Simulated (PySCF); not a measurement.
Isomers of C4H8O, one conformer each; single-point electronic energies without zero-point terms and without any empirical dispersion term.

Level: wB97X-D/pcSseg-2 in PySCF, non-relativistic, each on one gas-phase PBE0-D3(BJ)/def2-TZVP geometry that isn't relaxed in the solvent. The solvent is an IEF-PCM continuum (van der Waals radii × 1.2). Specific hydrogen bonds and non-electrostatic terms are outside this model.

```csv
isomer,"relative energy, gas (kJ/mol)",dipole (D)
`CC(=O)CC`,0.0,2.97
`CC(C)C=O`,31.5,3.01
`OC1CCC1`,90.4,1.54
`OCC1CC1`,106.9,1.83
```

Question: How do the relative energies look in chloroform (ε = 4.711)?

Answer: 
```csv
isomer,"relative energy, solvent (kJ/mol)",E(solvent) − E(gas) (kJ/mol),dipole in solvent (D)
`CC(=O)CC`,0.0,-16.6,3.75
`CC(C)C=O`,33.1,-15.0,3.62
`OC1CCC1`,93.3,-13.7,1.89
`OCC1CC1`,108.7,-14.9,2.15
```

The order is unchanged. Conformers: `[CH3:1][CH2:2][C:3]([CH3:4])=[O:5]` with C1–C2–C3–C4 175°; `[CH3:1][CH:2]([CH3:3])[CH:4]=[O:5]` with C1–C2–C4–O5 119°; `[OH:1][CH:2]1[CH2:3][CH2:4][CH2:5]1` with H–O1–C2–C3 80°, O1–C2–C3–C4 139°, C2–C3–C4–C5 -21°, C3–C4–C5–C2 21°, O1–C2–C5–C4 -143°; `[OH:1][CH2:2][CH:3]1[CH2:4][CH2:5]1` with H–O1–C2–C3 -50°, O1–C2–C3–C4 83°. `CC(=O)CC` gains most from the continuum, while `CC(C)C=O` has the largest gas-phase dipole. The gains span 2.9 kJ/mol, the gas-phase energies 106.9 kJ/mol.

Cost: 8 timed runs behind this (wB97X-D/pcSseg-2 NMR shielding; inputs of 13 atoms) took 33 to 76 s of wall time each (median 37 s), on 1 to 2 threads of various Arm Neoverse and Intel Xeon processors. The hosts were shared, so the times are rough.
